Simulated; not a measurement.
Molecule: methylhydroxycarbene, C2H4O (charge 0, singlet). SMILES: C[C]O
Geometry: optimised at B3LYP-D3(BJ)/def2-TZVP.

Wanted: enthalpy of formation at 298 K, in kcal/mol. Terms: dispersion terms only where a functional's name holds one; valence correlation only; non-relativistic; 6-31G* and kin with 6d, 5d where marked; spin-orbit terms left out; UHF or UKS for open shells. Ab initio and DFT rows: single points at B3LYP-D3(BJ) geometries, with unscaled harmonic terms from B3LYP/6-31G* at its own minima, enthalpies of formation by atomisation with measured atoms. The Hartree-Fock reference of C[C]O is unstable towards a lower, spin-broken solution.

| species | coefficient | E at MP2/6-31G*, Eh | E at PBE/def2-TZVPD, Eh | H(298 K) - E, kcal/mol |
|---|---|---|---|---|
| C[C]O | +1 | -153.24454 | -153.62069 | 37.08 |
| C atom | -2 | -37.73297 | -37.79605 | - |
| H atom | -4 | -0.49823 | -0.49962 | - |
| O atom | -1 | -74.88004 | -75.01069 | - |

The atoms take no thermal term, since their enthalpies of formation at 0 K are used: the result is the sum of coefficient times E, plus the molecule's thermal term, plus number times (enthalpy of formation minus H(298) - H(0)) over the atoms. Measured values of the atoms (G2/97 table in ASE), kcal/mol:

```csv
atom,number,enthalpy of formation of the gas at 0 K,H(298) - H(0) of the element's standard state
C,2,169.98,0.25
H,4,51.63,1.01
O,1,58.99,1.04
```

 1 Eh = 627.5095 kcal/mol.

Question: Work the quantity out at each level.

Answer: 
- MP2/6-31G*: the sum of coefficient times E is -0.90564 Eh, or -568.30 kcal/mol; the thermal terms add 37.08; the atoms' measured terms add 599.89. Result: 68.7 kcal/mol.
- PBE/def2-TZVPD: the sum of coefficient times E is -1.01942 Eh, or -639.70 kcal/mol; the thermal terms add 37.08; the atoms' measured terms add 599.89. Result: -2.7 kcal/mol.
